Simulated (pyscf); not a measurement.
# Four-centre exchange: Cl–BH–Cl (SMILES ClBCl) + SiH₄ (SMILES [SiH4]) -> H₃Si–B(Cl)–Cl (SMILES [SiH3]B(Cl)Cl) + H₂ (SMILES [H][H])

Gas phase, singlet surface, charge 0. Bonds broken: B2–H4, Si5–H6. Bonds formed: B2–Si5, H4–H6. Single points on ωB97X-D3(BJ)/def2-SVP structures (PySCF, gas phase).

Transition state (Å):

```xyz
9

Cl    -0.7468     0.6012     1.9404
B     -1.3915    -0.0207     0.3685
Cl    -1.9375    -1.7368     0.1958
H     -2.4666     0.7008     0.1360
Si     0.1659     0.2181    -1.0129
H     -1.7029     0.8124    -0.5356
H      0.7120     1.6045    -1.0409
H     -0.2089    -0.2030    -2.3926
H      1.1505    -0.7247    -0.4231
```

One imaginary mode, 882i cm⁻¹; descent along it reached the two sides named. Distances on the two sides are those where the descent stopped, not fully relaxed bond lengths.

```
bond    change  reactant side (Å)  saddle  product side
------  ------  -----------------  ------  ------------
B2–H4   breaks              1.199   1.315           3.0
Si5–H6  breaks              1.491   2.018           3.3
B2–Si5   forms                3.7   2.095         2.014
H4–H6    forms                2.9   1.023         0.732
```

Electronic energies relative to the separated reactants (kcal/mol):

```
level                   barrier  reaction energy  reverse barrier
----------------------  -------  ---------------  ---------------
ωB97X-D3(BJ)/def2-TZVP     28.0             +7.4             20.6
PBE/def2-TZVP              24.4             +7.6             16.8
r²SCAN/def2-TZVP           26.6             +8.1             18.5
B3LYP-D3(BJ)/def2-TZVP     30.9             +8.9             22.0
PBE0-D3(BJ)/def2-TZVP      24.1             +7.8             16.3
M06-2X/def2-TZVP           31.0             +9.0             21.9
ωB97M-D3(BJ)/def2-TZVP     30.8            +10.4             20.4
HF/def2-TZVP               54.8            +16.7             38.1
```

With ωB97M-D3(BJ)/def2-TZVP energies and thermal terms (ideal gas, 1 atm, RRHO with modes under 100 cm⁻¹ raised to 100, one conformer, R ln 2 for chiral ones without a mode under 150 cm⁻¹), in kcal/mol:

```tsv
T (K)	ΔH‡	ΔG‡	ΔH	ΔG
298	31.4	41.4	+8.4	+9.1
600	31.8	51.4	+10.0	+9.0
900	32.4	61.1	+11.1	+8.3
1200	33.0	70.5	+11.7	+7.2
```

At the saddle there is also a short B–H contact that neither side keeps. The same reactants have a lower saddle for swapping a hydrogen between B and Si, which gives back Cl–BH–Cl + SiH₄ with no net reaction (barrier +13.2 kcal/mol at ωB97M-D3(BJ)/def2-TZVP, against +30.8 kcal/mol here). One saddle was located; it need not be the lowest between these sides.
